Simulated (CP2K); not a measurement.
# GFN2-xTB run of BCl2 (SMILES Cl[B]Cl)

Aim: the energy change on altering one bond length of BCl2 at GFN2-xTB, from 2 runs. 

Program for the calculation: CP2K 2026.2.

5 further runs of the same task are left out: 3 that didn't finish, 2 set aside as unsound or not needed.

## Step 1: The system as given

The species is BCl2 (3 atoms), meant as a doublet with charge 0. SMILES: `Cl[B]Cl`. Geometry: relaxed at PBE0-D4/def2-TZVP.

Bond lengths: Cl1–B2 1.720 Å, B2–Cl3 1.720 Å. Angles: Cl1–B2–Cl3 125.4°.

## Step 2: A single-point energy at GFN2-xTB

Input file job.inp:

```
&GLOBAL
   PROJECT job
   RUN_TYPE ENERGY
   PRINT_LEVEL MEDIUM
&END GLOBAL

&FORCE_EVAL
   METHOD QUICKSTEP
   &DFT
      CHARGE 0
      MULTIPLICITY 2
      LSD T
      &QS
         METHOD XTB
         EPS_DEFAULT 1.0E-10
         &XTB
            GFN_TYPE TBLITE
            &TBLITE
               METHOD GFN2
            &END TBLITE
            CHECK_ATOMIC_CHARGES F
         &END XTB
      &END QS
      # no periodic images
      &POISSON
         PERIODIC NONE
         POISSON_SOLVER ANALYTIC
      &END POISSON
      # self-consistent field
      &SCF
         SCF_GUESS ATOMIC
         EPS_SCF 1.0E-07
         MAX_SCF 150
         ADDED_MOS 2
         &DIAGONALIZATION
            ALGORITHM STANDARD
         &END DIAGONALIZATION
         &MIXING
            METHOD DIRECT_P_MIXING
            ALPHA 0.4
         &END MIXING
      &END SCF
      # extra output
      &PRINT
         &MOMENTS
            PERIODIC F
            REFERENCE COM
            MAX_MOMENT 1
         &END MOMENTS
         &MO ON
            ENERGIES T
            OCCUPATION_NUMBERS T
            NDIGITS 6
            &EACH
               QS_SCF 0
            &END EACH
            ADD_LAST NUMERIC
         &END MO
         &HIRSHFELD OFF
         &END HIRSHFELD
      &END PRINT
   &END DFT
   # structure
   &SUBSYS
      # box in angstrom
      &CELL
         ABC [angstrom] 8.8 11 8.5
         PERIODIC NONE
      &END CELL
      &COORD
         UNIT bohr
         Cl     0.7020333    -2.8829662     0.0566918
         B     -0.8766439    -0.0950532    -0.4854706
         Cl     0.1540127     2.8555651     0.4038345
      &END COORD
      &TOPOLOGY
         &CENTER_COORDINATES
         &END CENTER_COORDINATES
      &END TOPOLOGY
   &END SUBSYS
&END FORCE_EVAL
```

Command:

```
$ OMP_NUM_THREADS=1 cp2k.psmp job.inp > job.out
```

Output:

```text
CP2K| version string:                                       CP2K version 2026.2
[...]
 GLOBAL| Method name                                                        CP2K
[...]
 GLOBAL| Run type                                                         ENERGY
[...]
                             - Atoms:                                          3
[...]
                             - Spherical basis functions:                     22
[...]
 Number of electrons:                                                          9
[...]
  *** SCF run converged in    19 steps ***
[...]
  Fermi energy:                                                -0.33020466056353
[...]
 TB_DIPOLE| Moment [Debye]         -1.05900552      -0.06626059      -0.58099052
 TB_DIPOLE| Derivative [a.u.]       0.00000000       0.00000000       0.00000000
[...]
 ENERGY| Total FORCE_EVAL ( QS ) energy [hartree]            -10.315630069825701
[...]
```

It took 0.3 s on 1 thread of Arm Neoverse V1, shared host.

## Step 3: The distorted shape, same level

Input file run.inp:

```
&GLOBAL
  PROJECT_NAME run
  RUN_TYPE ENERGY
  PRINT_LEVEL MEDIUM
&END

&FORCE_EVAL
  METHOD Quickstep
  &DFT
    CHARGE 0
    MULTIPLICITY 2
    UNRESTRICTED_KOHN_SHAM T
    &QS
      METHOD XTB
      EPS_DEFAULT 1.0E-10
      &XTB
        GFN_TYPE TBLITE
        &TBLITE
          METHOD GFN2
        &END
        CHECK_ATOMIC_CHARGES F
      &END
    &END
    &POISSON
      PERIODIC NONE
      POISSON_SOLVER ANALYTIC
    &END
    &SCF
      SCF_GUESS ATOMIC
      EPS_SCF 1.0E-07
      MAX_SCF 150
      ADDED_MOS 2
      &DIAGONALIZATION
        ALGORITHM STANDARD
      &END
      &MIXING
        METHOD DIRECT_P_MIXING
        ALPHA 0.4
      &END
    &END
    &PRINT
      &MOMENTS
        PERIODIC F
        REFERENCE COM
        MAX_MOMENT 1
      &END
      &MO ON
        ENERGIES T
        OCCUPATION_NUMBERS T
        NDIGITS 6
        &EACH
          QS_SCF 0
        &END
        ADD_LAST NUMERIC
      &END
      &HIRSHFELD OFF
      &END
    &END
  &END
  &SUBSYS
    &CELL
      ABC [angstrom] 8.8 11.8 8.7
      PERIODIC NONE
    &END
    &COORD
      UNIT bohr
      Cl     0.1867314    -4.3581998    -0.3879381
      B     -1.3919458    -1.5702868    -0.9301005
      Cl     0.1540127     2.8555651     0.4038345
    &END
    &TOPOLOGY
      &CENTER_COORDINATES
      &END
    &END
  &END
&END
```

Command:

```
$ OMP_NUM_THREADS=1 cp2k.psmp -i run.inp -o run.out
```

Output:

```text
CP2K| version string:                                       CP2K version 2026.2
[...]
 GLOBAL| Method name                                                        CP2K
[...]
 GLOBAL| Run type                                                         ENERGY
[...]
                             - Atoms:                                          3
[...]
                             - Spherical basis functions:                     22
[...]
 Number of electrons:                                                          9
[...]
  *** SCF run converged in    31 steps ***
[...]
  Fermi energy:                                                -0.38336664370308
[...]
 TB_DIPOLE| Moment [Debye]         -1.27759844      -3.25519057      -1.05722595
 TB_DIPOLE| Derivative [a.u.]       0.00000000       0.00000000       0.00000000
[...]
 ENERGY| Total FORCE_EVAL ( QS ) energy [hartree]            -10.236713756273190
[...]
```

Run time: 0.32 s. Hardware: 1 thread of Arm Neoverse V1, shared host.

## Step 4: Summary of results

At GFN2-xTB:

```
                                                          quantity         value
                                         first shape: total energy  -10.31563 Eh
            first shape: dipole moment (from atomic charges alone)        1.21 D
                   first shape: HOMO energy (highest over α and β)      -9.37 eV
                    first shape: LUMO energy (lowest over α and β)      -8.60 eV
                                     distorted shape: total energy  -10.23671 Eh
        distorted shape: dipole moment (from atomic charges alone)        3.65 D
               distorted shape: HOMO energy (highest over α and β)     -10.75 eV
                distorted shape: LUMO energy (lowest over α and β)     -10.12 eV
energy change with the B2–Cl3 bond stretched from 1.720 to 2.579 Å      2.147 eV
```

**Reading.** With the B2–Cl3 bond stretched from 1.720 to 2.579 Å the energy rises by 2.15 eV (50 kcal/mol). The first shape isn't relaxed at this level, so the change isn't measured from a minimum. The dipole (first shape) comes from point charges on the atoms alone, without atomic dipoles, so it is partial. The dipole (distorted shape) comes from point charges on the atoms alone, without atomic dipoles, so it is partial.
